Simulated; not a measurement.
Steps of a relaxation of C₆H₇N, SMILES `N#CC1C=CCC1` with RKS PBE-D4/def2-SVP.

```sh
$ dft run in.yaml --threads 2 --pin off --events-out ev --progress --plain --max-ram 22528MiB --backend cpu
```

```yaml
crystal:
  periodic: [false, false, false]
  atoms:
    - {symbol: N, position_ang: [2.071200, -0.447780, 2.247910]}
    - {symbol: C, position_ang: [1.074080, -0.453590, 1.688100]}
    - {symbol: C, position_ang: [-0.174480, -0.451890, 0.961230]}
    - {symbol: C, position_ang: [-0.604220, 0.973160, 0.704050]}
    - {symbol: C, position_ang: [-0.470510, 1.300360, -0.568480]}
    - {symbol: C, position_ang: [0.060040, 0.172530, -1.400270]}
    - {symbol: C, position_ang: [-0.001870, -1.042170, -0.458670]}
    - {symbol: H, position_ang: [-0.908880, -1.005820, 1.556300]}
    - {symbol: H, position_ang: [-0.936550, 1.606030, 1.507630]}
    - {symbol: H, position_ang: [-0.690230, 2.261460, -0.999530]}
    - {symbol: H, position_ang: [1.086910, 0.391670, -1.706050]}
    - {symbol: H, position_ang: [-0.528310, 0.020340, -2.306150]}
    - {symbol: H, position_ang: [0.890130, -1.663560, -0.528890]}
    - {symbol: H, position_ang: [-0.867320, -1.660730, -0.697180]}
basis:
  gaussian: {orbitals: def2-SVP}
hamiltonian: {xc: pbe, dispersion: d4}
relax: {f_tol: 0.03, max_steps: 200}
```

Positions (Å) and forces (eV/Å) along the path, 7 of 7 steps:

```xyz
14
step=1 energy=-7809.3579 eV
N     2.071   -0.448    2.248    3.124    0.036    1.741
C     1.074   -0.454    1.688   -2.351   -0.124   -1.102
C    -0.174   -0.452    0.961   -0.018    0.080   -0.252
C    -0.604    0.973    0.704   -0.221   -0.452    0.705
C    -0.471    1.300   -0.568    0.164   -0.218   -0.974
C     0.060    0.173   -1.400   -0.132   -0.042    0.398
C    -0.002   -1.042   -0.459   -0.024    0.310   -0.109
H    -0.909   -1.006    1.556   -0.363   -0.297    0.283
H    -0.937    1.606    1.508   -0.257    0.579    0.614
H    -0.690    2.261   -1.000   -0.181    0.855   -0.256
H     1.087    0.392   -1.706    0.572    0.127   -0.300
H    -0.528    0.020   -2.306   -0.245   -0.083   -0.603
H     0.890   -1.664   -0.529    0.387   -0.422   -0.042
H    -0.867   -1.661   -0.697   -0.455   -0.351   -0.103
14
step=2 energy=-7809.5035 eV
N     2.111   -0.447    2.304   -0.155    0.004   -0.079
C     1.094   -0.455    1.719    0.418   -0.031    0.269
C    -0.160   -0.454    0.968   -0.148    0.038   -0.139
C    -0.624    0.971    0.707   -0.001   -0.059    0.195
C    -0.484    1.304   -0.582    0.069   -0.081   -0.270
C     0.061    0.175   -1.415   -0.066   -0.014    0.199
C    -0.007   -1.045   -0.467    0.084    0.071   -0.079
H    -0.899   -1.023    1.565   -0.088   -0.112    0.098
H    -0.955    1.620    1.522   -0.076    0.170    0.126
H    -0.695    2.290   -1.008   -0.096    0.220   -0.021
H     1.099    0.400   -1.730    0.175    0.040   -0.088
H    -0.521    0.019   -2.342   -0.058   -0.040   -0.180
H     0.876   -1.698   -0.546    0.089   -0.136   -0.023
H    -0.895   -1.657   -0.695   -0.146   -0.073   -0.006
14
step=3 energy=-7809.5142 eV
N     2.118   -0.457    2.320   -0.088    0.002   -0.038
C     1.104   -0.461    1.730    0.139   -0.019    0.062
C    -0.153   -0.453    0.970   -0.019    0.028   -0.009
C    -0.618    0.977    0.711   -0.037   -0.022    0.010
C    -0.490    1.307   -0.587    0.009   -0.020   -0.047
C     0.068    0.177   -1.418   -0.052   -0.018    0.015
C    -0.005   -1.045   -0.470    0.028    0.021   -0.022
H    -0.895   -1.029    1.568    0.011    0.003    0.005
H    -0.958    1.635    1.525    0.001    0.009   -0.028
H    -0.733    2.292   -1.015    0.008   -0.006    0.049
H     1.111    0.408   -1.733    0.007    0.002    0.008
H    -0.506    0.015   -2.354    0.021   -0.002   -0.011
H     0.867   -1.720   -0.556   -0.020    0.001    0.003
H    -0.910   -1.645   -0.692   -0.007    0.021    0.002
14
step=4 energy=-7809.5154 eV
N     2.124   -0.453    2.318   -0.014   -0.002    0.005
C     1.111   -0.459    1.729    0.004    0.011   -0.032
C    -0.150   -0.453    0.971   -0.034    0.001   -0.002
C    -0.626    0.974    0.709    0.020   -0.004    0.009
C    -0.494    1.304   -0.589    0.013    0.000   -0.015
C     0.069    0.177   -1.418   -0.005   -0.003    0.003
C    -0.009   -1.045   -0.470    0.013   -0.005    0.000
H    -0.887   -1.031    1.572    0.021    0.001   -0.003
H    -0.967    1.634    1.521    0.003   -0.004   -0.025
H    -0.729    2.294   -1.010   -0.013   -0.022    0.024
H     1.116    0.408   -1.724   -0.011    0.002    0.014
H    -0.495    0.015   -2.361    0.018   -0.001    0.017
H     0.858   -1.728   -0.559   -0.019    0.006   -0.002
H    -0.920   -1.636   -0.690    0.004    0.020    0.008
14
step=5 energy=-7809.5162 eV
N     2.131   -0.441    2.306   -0.010    0.000    0.002
C     1.115   -0.453    1.721    0.010   -0.001   -0.019
C    -0.151   -0.454    0.971   -0.014   -0.011    0.002
C    -0.630    0.970    0.709    0.008    0.008   -0.002
C    -0.496    1.302   -0.588    0.005    0.003   -0.001
C     0.075    0.176   -1.415   -0.007   -0.009   -0.002
C    -0.014   -1.046   -0.471    0.004    0.004    0.000
H    -0.881   -1.035    1.577    0.015   -0.001    0.000
H    -0.973    1.631    1.519   -0.003   -0.002   -0.011
H    -0.734    2.292   -1.006   -0.007   -0.015    0.008
H     1.125    0.407   -1.706   -0.001    0.007    0.003
H    -0.478    0.016   -2.365    0.014    0.000    0.011
H     0.844   -1.739   -0.563   -0.010    0.004    0.008
H    -0.933   -1.626   -0.689   -0.004    0.013    0.001
14
step=6 energy=-7809.5172 eV
N     2.153   -0.419    2.271   -0.005    0.000   -0.006
C     1.130   -0.441    1.700   -0.005   -0.002   -0.005
C    -0.149   -0.456    0.972    0.013   -0.018   -0.003
C    -0.641    0.963    0.709   -0.021    0.022   -0.008
C    -0.501    1.296   -0.588   -0.011    0.014    0.030
C     0.092    0.176   -1.407    0.005   -0.016   -0.016
C    -0.031   -1.048   -0.470    0.013   -0.023   -0.007
H    -0.862   -1.043    1.592    0.003    0.007   -0.002
H    -0.999    1.621    1.513    0.003   -0.004    0.009
H    -0.750    2.284   -1.003    0.007   -0.001   -0.021
H     1.153    0.407   -1.659   -0.017   -0.007    0.004
H    -0.427    0.021   -2.376    0.010    0.005    0.022
H     0.803   -1.769   -0.566   -0.013    0.009    0.001
H    -0.972   -1.592   -0.688    0.017    0.015    0.001
14
step=7 energy=-7809.5174 eV
N     2.155   -0.415    2.264   -0.002   -0.001   -0.006
C     1.130   -0.439    1.695    0.002    0.002    0.010
C    -0.150   -0.457    0.971    0.004   -0.021    0.007
C    -0.645    0.962    0.709    0.009    0.013   -0.009
C    -0.501    1.296   -0.587   -0.006    0.001    0.015
C     0.093    0.176   -1.404    0.006   -0.008   -0.015
C    -0.032   -1.049   -0.470   -0.010    0.011   -0.002
H    -0.861   -1.044    1.593    0.000    0.000    0.001
H    -1.001    1.621    1.515   -0.005   -0.007    0.005
H    -0.747    2.284   -1.004    0.003   -0.003   -0.012
H     1.155    0.406   -1.653   -0.004    0.002    0.000
H    -0.423    0.022   -2.375    0.002    0.002    0.002
H     0.800   -1.773   -0.566   -0.004    0.006    0.004
H    -0.974   -1.590   -0.690    0.004    0.002    0.001
```

It took 16 s on 2 threads of an AMD EPYC 7R13 on a shared host, with 0.23 GiB of host memory at the peak.
